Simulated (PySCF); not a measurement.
Gas-phase reaction: 6 AlHCl2 + O3 → 3 AlCl3.H2O + 3 AlCl

Method: PySCF energies (xtb for GFN2) plus ideal-gas RRHO corrections (1 bar). † marks an energy on the PBE0/def2-TZVP geometry and frequencies; other levels use their own. MP2 freezes the core. All species are closed-shell singlets. Adducts (AlCl3.H2O) have no counterpoise correction, and HF, PBE, BLYP, B3LYP and PBE0 lack dispersion. AlHCl2, AlCl3.H2O: computed as isolated molecules; such fragments, hydroxides, amides, oligomers or adducts are transient or little studied in the gas. MP2 isn't extrapolated to the basis-set limit. Strong static correlation: O3.

PBE/def2-SVP gives ΔH°(298 K) = -860 kJ.

Question: What do BLYP/def2-TZVP†, GFN2-xTB, MP2/def2-TZVPP† give?

Answer: BLYP/def2-TZVP†: -814 kJ; GFN2-xTB: -202 kJ; MP2/def2-TZVPP†: -948 kJ. For scale, ΔH°(298 K) is -860 kJ at this level, -998 kJ at ωB97M-V/def2-TZVP†, and runs from -1070 to -202 kJ over the 20 levels computed († marks an energy on the PBE0/def2-TZVP geometry).
